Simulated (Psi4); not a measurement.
**[CHO2]− (formate(1-)) at MN15/def2-TZVPD (ints tolerance 1e-06, sweep point 3)**

Aim: the vertical singlet–triplet gap of [CHO2]− (formate(1-)) at MN15/def2-TZVPD (ints tolerance 1e-06, sweep point 3), from 2 runs. 

Program for the calculation: Psi4 1.11.

4 further runs of the same task are left out: 4 set aside as unsound or not needed.

## Step 1: Starting point

[CHO2]− has 4 atoms, charge -1, and is taken as a singlet. As SMILES, `O=C[O-]`. The coordinates come from a GFN2-xTB relaxation.

Bond lengths: O1–C2 1.230 Å, C2–O3 1.230 Å, C2–H4 1.190 Å. Angles: O1–C2–O3 131.6°, O1–C2–H4 114.2°, O3–C2–H4 114.2°.

## Step 2: A single-point energy at MN15/def2-TZVPD (ints tolerance 1e-06, sweep point 3)

Input file cho2.dat:

```
memory 1.6 GB

molecule system {
  -1 1
  O     -1.175990     0.014290     0.420220
  C     -0.016140    -0.039450     0.015480
  O      0.782030    -0.972240    -0.052910
  H      0.410090     0.997400    -0.382790
  units angstrom
  symmetry c1
}

set puream true
set scf_type direct
set dft_radial_points 99
set dft_spherical_points 590
set ints_tolerance 1e-06
set maxiter 60

energy('mn15/def2-TZVPD')
print_variables()
```

Started as:

```console
$ psi4 cho2.dat cho2.out -n 1
```

cho2.out:

```text
[...]
  Running in c1 symmetry.
[...]
  Nuclear repulsion =   63.251255600489685
[...]
  Multiplicity = 1
[...]
  Nalpha       = 12
  Nbeta        = 12
[...]
    Number of basis functions: 126
[...]
   @DF-RKS iter   1:  -188.79352745645545   -3.71647e-01   7.04522e-03 ADIIS/DIIS
[...]
   @RKS iter  11:  -189.09096650263169   -7.80529e-08   5.59887e-07 DIIS
[...]
    Orbital Energies [Eh]
    ---------------------
    Doubly Occupied:
       1A    -18.552427     2A    -18.552399     3A     -9.923795
       4A     -0.865838     5A     -0.780395     6A     -0.364152
       7A     -0.281532     8A     -0.247545     9A     -0.241683
      10A     -0.094586    11A     -0.089016    12A     -0.072489
[...]
  @RKS Final Energy:  -189.09096650263169
   => Energetics <=
    Nuclear Repulsion Energy =             63.2512556004896851
    One-Electron Energy =                -390.7059709393202525
    Two-Electron Energy =                 151.6079391190697265
    DFT Exchange-Correlation Energy =     -13.2441902828708553
    Empirical Dispersion Energy =           0.0000000000000000
    VV10 Nonlocal Energy =                  0.0000000000000000
    Total Energy =                       -189.0909665026316873
[...]
 Multipole Moments:
 ------------------------------------------------------------------------------------
     Multipole            Electronic (a.u.)      Nuclear  (a.u.)        Total (a.u.)
 ------------------------------------------------------------------------------------
 L = 1.  Multiply by 2.5417464519 to convert [e a0] to [Debye]
 Dipole X            :         -0.3781733            0.5105581            0.1323848
 Dipole Y            :         -0.9201770            1.2417298            0.3215528
 Dipole Z            :          0.3534193           -0.4765339           -0.1231146
 Magnitude           :                                                    0.3688891
[...]
```

Wall time 27 s (1 thread of AMD EPYC 9R14 (Zen 4), shared host); peak memory 1.2 GiB.

## Step 3: The triplet

Input file job.inp:

```
memory 1.6 GB

molecule system {
  -1 3
  O     -1.175990     0.014290     0.420220
  C     -0.016140    -0.039450     0.015480
  O      0.782030    -0.972240    -0.052910
  H      0.410090     0.997400    -0.382790
  units angstrom
  symmetry c1
}

set reference uks
set puream true
set scf_type direct
set dft_radial_points 99
set dft_spherical_points 590
set ints_tolerance 1e-06
set maxiter 150

energy_value, wavefunction = energy("mn15/def2-TZVPD", return_wfn=True)
```

Started as:

```console
$ psi4 job.inp job.out -n 1
```

job.out:

```text
[...]
  Running in c1 symmetry.
[...]
  Nuclear repulsion =   63.251255600489685
[...]
  Multiplicity = 3
[...]
  Nalpha       = 13
  Nbeta        = 11
[...]
    Number of basis functions: 126
[...]
   @DF-UKS iter   1:  -188.58446374226395   -1.62584e-01   6.54723e-03 DIIS/ADIIS
[...]
   @UKS iter  18:  -188.87970620839866   -1.81917e-07   7.80841e-07 DIIS
[...]
   @S^2 Observed:                2.010087897E+00
[...]
    Orbital Energies [Eh]
    ---------------------
    Alpha Occupied:
       1A    -18.587695     2A    -18.587680     3A     -9.896306
       4A     -0.896400     5A     -0.815528     6A     -0.401533
       7A     -0.312762     8A     -0.282506     9A     -0.270455
      10A     -0.145848    11A     -0.134423    12A     -0.124636
      13A      0.133411
    Alpha Virtual:
      14A      0.192517    15A      0.225856    16A      0.233944
      17A      0.241922    18A      0.283324    19A      0.286245
      20A      0.290031    21A      0.307839    22A      0.378196
      23A      0.383759    24A      0.409490    25A      0.445668
[...]
  @UKS Final Energy:  -188.87970620839866
   => Energetics <=
    Nuclear Repulsion Energy =             63.2512556004896851
    One-Electron Energy =                -390.1091111044462423
    Two-Electron Energy =                 151.2005146450795792
    DFT Exchange-Correlation Energy =     -13.2223653495216844
    Empirical Dispersion Energy =           0.0000000000000000
    VV10 Nonlocal Energy =                  0.0000000000000000
    Total Energy =                       -188.8797062083986589
[...]
 Multipole Moments:
 ------------------------------------------------------------------------------------
     Multipole            Electronic (a.u.)      Nuclear  (a.u.)        Total (a.u.)
 ------------------------------------------------------------------------------------
 L = 1.  Multiply by 2.5417464519 to convert [e a0] to [Debye]
 Dipole X            :         -0.5562739            0.5105581           -0.0457158
 Dipole Y            :         -1.3512348            1.2417298           -0.1095050
 Dipole Z            :          0.5153575           -0.4765339            0.0388236
 Magnitude           :                                                    0.1248542
[...]
```

It took 68 s on 1 thread of AMD EPYC 9R14 (Zen 4), shared host; peak memory 1.2 GiB.

## Step 4: Results

Level: MN15/def2-TZVPD (ints tolerance 1e-06, sweep point 3).

| quantity | value |
| --- | --- |
| singlet: total energy | -189.09097 Eh |
| singlet: HOMO energy | -1.97 eV |
| singlet: LUMO energy | 5.74 eV |
| singlet: HOMO–LUMO gap (to an unbound level, set by the basis) | 7.71 eV |
| triplet: total energy | -188.87971 Eh |
| triplet: HOMO energy (highest over α and β) | 3.63 eV |
| triplet: ⟨S²⟩ | 2.010 |
| vertical energy of the triplet above the singlet | 5.749 eV |

What this shows: At this shape the triplet lies 5.75 eV (133 kcal/mol) above the singlet. For an anion a state so high probably lies above electron detachment. The HOMO (triplet) lies at positive energy, 3.63 eV; only total energies tell whether the electron is bound.
